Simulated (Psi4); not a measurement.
# [BCl2]+ (SMILES Cl[B+]Cl) at wB97X/def2-TZVP

What is the vertical singlet–triplet gap of [BCl2]+ at wB97X/def2-TZVP? 

The calculation is run with Psi4 1.11.

3 further runs of the same task are left out: 3 set aside as unsound or not needed.

### 1 The molecule

[BCl2]+ has 3 atoms, charge +1, and is taken as a singlet. As SMILES, `Cl[B+]Cl`. The coordinates come from a GFN2-xTB relaxation.

Bond lengths: Cl1–B2 1.572 Å, B2–Cl3 1.572 Å. Angles: Cl1–B2–Cl3 179.8°.

### 2 A single-point energy at wB97X/def2-TZVP

The input, job.py:

```python
import psi4

psi4.set_memory(1600000000)
psi4.set_num_threads(1)
psi4.core.set_output_file('bcl2.out', False)

mol = psi4.geometry("""
1 1
Cl    -1.238380     0.766480    -0.591300
B      0.000740     0.001360     0.000550
Cl     1.237640    -0.767840     0.590740
symmetry c1
no_reorient
no_com
""")

psi4.set_options({
    'basis': 'def2-TZVP',
    'puream': True,
    'e_convergence': 1e-09,
    'd_convergence': 1e-08,
    'scf_type': 'pk',
    'dft_radial_points': 99,
    'dft_spherical_points': 590,
})

energy_value, wavefunction = psi4.energy('wb97x', molecule=mol, return_wfn=True)
print(f'total energy {energy_value:.8f} hartree = {energy_value * 27.211386:.5f} eV')
for k, v in sorted(psi4.core.scalar_variables().items()):
    print(f'{k:45s} {v:18.10f}')
```

Run with:

```console
$ python job.py
```

bcl2.out:

```text
[...]
  Running in c1 symmetry.
[...]
  Nuclear repulsion =  105.883521863230612
[...]
  Multiplicity = 1
[...]
  Nalpha       = 19
  Nbeta        = 19
[...]
    Number of basis functions: 105
[...]
   @RKS iter   1:  -944.98465700149404    3.04244e-01   2.66348e-03 ADIIS/DIIS
[...]
   @RKS iter  10:  -945.00115577041106    9.09495e-13   4.17290e-09 DIIS
[...]
    Orbital Energies [Eh]
    ---------------------
    Doubly Occupied:
       1A   -101.803502     2A   -101.803440     3A     -9.854596
       4A     -9.854522     5A     -7.612765     6A     -7.612695
       7A     -7.607404     8A     -7.607404     9A     -7.607329
      10A     -7.607329    11A     -7.245938    12A     -1.296426
      13A     -1.278851    14A     -0.892065    15A     -0.846041
      16A     -0.782618    17A     -0.782618    18A     -0.715812
      19A     -0.715812
[...]
  @RKS Final Energy:  -945.00115577041106
   => Energetics <=
    Nuclear Repulsion Energy =            105.8835218632306123
    One-Electron Energy =               -1503.4227676143641474
    Two-Electron Energy =                 498.4626075944842114
    DFT Exchange-Correlation Energy =     -45.9245176137618785
    Empirical Dispersion Energy =           0.0000000000000000
    VV10 Nonlocal Energy =                  0.0000000000000000
    Total Energy =                       -945.0011557704110601
[...]
 Multipole Moments:
 ------------------------------------------------------------------------------------
     Multipole            Electronic (a.u.)      Nuclear  (a.u.)        Total (a.u.)
 ------------------------------------------------------------------------------------
 L = 1.  Multiply by 2.5417464519 to convert [e a0] to [Debye]
 Dipole X            :          0.0177897           -0.0167808            0.0010090
 Dipole Y            :          0.0311962           -0.0308403            0.0003559
 Dipole Z            :          0.0133768           -0.0127934            0.0005833
 Magnitude           :                                                    0.0012186
[...]
```

On the terminal:

```text
total energy -945.00115577 hartree = -25714.79122 eV
CURRENT ENERGY                                   -945.0011557704
CURRENT REFERENCE ENERGY                         -945.0011557704
DD SOLVATION ENERGY                                 0.0000000000
DFT FUNCTIONAL TOTAL ENERGY                      -945.0011557704
DFT TOTAL ENERGY                                 -945.0011557704
DFT VV10 ENERGY                                     0.0000000000
DFT XC ENERGY                                     -45.9245176138
GRID ELECTRONS ALPHA                               19.0000000508
GRID ELECTRONS BETA                                19.0000000508
GRID ELECTRONS TOTAL                               38.0000001016
NUCLEAR REPULSION ENERGY                          105.8835218632
ONE-ELECTRON ENERGY                             -1503.4227676144
PCM POLARIZATION ENERGY                             0.0000000000
PE ENERGY                                           0.0000000000
SCF ITERATION ENERGY                             -945.0011557704
SCF ITERATIONS                                     10.0000000000
SCF TOTAL ENERGY                                 -945.0011557704
TWO-ELECTRON ENERGY                               498.4626075945
XC GRID RADIAL POINTS                              99.0000000000
XC GRID SPHERICAL POINTS                          590.0000000000
XC GRID TOTAL POINTS                           165632.0000000000
```

Run time: 8.4 s. Hardware: 1 thread of Intel Xeon 6975P-C (Granite Rapids), shared host; peak memory 0.76 GiB.

### 3 The triplet: energy and forces at U-wB97X/def2-TZVP

The input, input.json:

```json
{
 "schema_name": "qcschema_input",
 "schema_version": 1,
 "molecule": {
  "schema_name": "qcschema_molecule",
  "schema_version": 2,
  "symbols": ["Cl", "B", "Cl"],
  "geometry": [-2.34019904, 1.44843728, -1.11739506, 0.0013984, 0.00257003, 0.00103935, 2.33880064, -1.45100731, 1.11633681],
  "molecular_charge": 1,
  "molecular_multiplicity": 3,
  "fix_symmetry": "c1"
 },
 "driver": "gradient",
 "model": {
  "method": "wb97x",
  "basis": "def2-TZVP"
 },
 "keywords": {
  "reference": "uks",
  "puream": true,
  "e_convergence": 1e-09,
  "d_convergence": 1e-08,
  "scf_type": "pk",
  "dft_radial_points": 99,
  "dft_spherical_points": 590,
  "maxiter": 200,
  "scf_properties": ["MULLIKEN_CHARGES", "LOWDIN_CHARGES", "WIBERG_LOWDIN_INDICES"]
 }
}
```

Run with:

```console
$ psi4 --qcschema input.json -n 1 --memory 1600MB
```

stdout, shortened:

```text
[...]
  Running in c1 symmetry.
[...]
  Nuclear repulsion =  105.883521864525648
[...]
  Multiplicity = 3
[...]
  Nalpha       = 20
  Nbeta        = 18
[...]
    Number of basis functions: 105
[...]
   @UKS iter   1:  -944.72908565929504    5.59816e-01   2.49144e-03 ADIIS/DIIS
[...]
   @UKS iter  15:  -944.75185066613949   -2.34195e-11   6.96156e-09 DIIS
[...]
   @S^2 Observed:                2.007785883E+00
[...]
  @UKS Final Energy:  -944.75185066613949
   => Energetics <=
    Nuclear Repulsion Energy =            105.8835218645256475
    One-Electron Energy =               -1502.7055203399768288
    Two-Electron Energy =                 497.9830042726735542
    DFT Exchange-Correlation Energy =     -45.9128564633617486
    Empirical Dispersion Energy =           0.0000000000000000
    VV10 Nonlocal Energy =                  0.0000000000000000
    Total Energy =                       -944.7518506661394895
[...]
 Multipole Moments:
 ------------------------------------------------------------------------------------
     Multipole            Electronic (a.u.)      Nuclear  (a.u.)        Total (a.u.)
 ------------------------------------------------------------------------------------
 L = 1.  Multiply by 2.5417464519 to convert [e a0] to [Debye]
 Dipole X            :         -0.0022240           -0.0007888           -0.0030127
 Dipole Y            :          0.0002367           -0.0011783           -0.0009416
 Dipole Z            :          0.0000000            0.0000000            0.0000000
 Magnitude           :                                                    0.0031565
[...]
  Mulliken Charges: (a.u.)
   Center  Symbol    Alpha    Beta     Spin     Total
       1    CL     8.56234  7.92797  0.63437  0.50969
       2     B     2.87579  2.14306  0.73273 -0.01885
       3    CL     8.56187  7.92897  0.63290  0.50916
[...]
  -Total Gradient:
     Atom            X                  Y                   Z
    ------   -----------------  -----------------  -----------------
       1        0.072598545144    -0.040432797123    -0.000000000000
       2       -0.000150569361    -0.000743516503     0.000000000000
       3       -0.072448163454     0.041176558257    -0.000000000000
[...]
```

The result, in JSON:

```text
{
 "driver": "gradient",
 "model": {
  "method": "wb97x",
  "basis": "def2-TZVP"
 },
 "success": true,
 "return_result": [0.07259854514427941, -0.04043279712263506, -1.9860277662846535e-13, -0.00015056936101875954, -0.0007435165027023373, 5.576067479990267e-14, -0.07244816345434105, 0.041176558256558665, -3.055315411031425e-13],
 "properties": {
  "calcinfo_nbasis": 105,
  "calcinfo_nmo": 105,
  "calcinfo_nalpha": 20,
  "calcinfo_nbeta": 18,
  "calcinfo_natom": 3,
  "nuclear_repulsion_energy": 105.88352186452565,
  "return_energy": -944.7518506661395,
  "return_gradient": [0.07259854514427941, -0.04043279712263506, -1.9860277662846535e-13, -0.00015056936101875954, -0.0007435165027023373, 5.576067479990267e-14, -0.07244816345434105, 0.041176558256558665, -3.055315411031425e-13],
  "scf_one_electron_energy": -1502.7055203399768,
  "scf_two_electron_energy": 497.98300427267355,
  "scf_xc_energy": -45.91285646336175,
  "scf_dipole_moment": [-0.0030127372466589863, -0.0009416113153888628, 2.782885367625098e-13],
  "scf_total_energy": -944.7518506661395,
  "scf_total_gradient": [0.07259854514427941, -0.04043279712263506, -1.9860277662846535e-13, -0.00015056936101875954, -0.0007435165027023373, 5.576067479990267e-14, -0.07244816345434105, 0.041176558256558665, -3.055315411031425e-13],
  "scf_iterations": 15
 }
}
```

Wall time 24 s (1 thread of Intel Xeon 6975P-C (Granite Rapids), shared host); peak memory 0.76 GiB.

### 4 Outcome

Level: wB97X/def2-TZVP.

| quantity | value |
| --- | --- |
| singlet: total energy | -945.00116 Eh |
| singlet: HOMO energy | -19.48 eV |
| singlet: LUMO energy | -5.79 eV |
| singlet: HOMO–LUMO gap | 13.69 eV |
| triplet: total energy | -944.75185 Eh |
| triplet: HOMO energy (highest over α and β) | -12.90 eV |
| triplet: LUMO energy (lowest over α and β) | -12.85 eV |
| triplet: ⟨S²⟩ | 2.008 |
| triplet: largest force on an atom | 4.285 eV/Å |
| vertical energy of the triplet above the singlet | 6.784 eV |

**Reading.** At this shape the triplet lies 6.78 eV (655 kJ/mol) above the singlet.
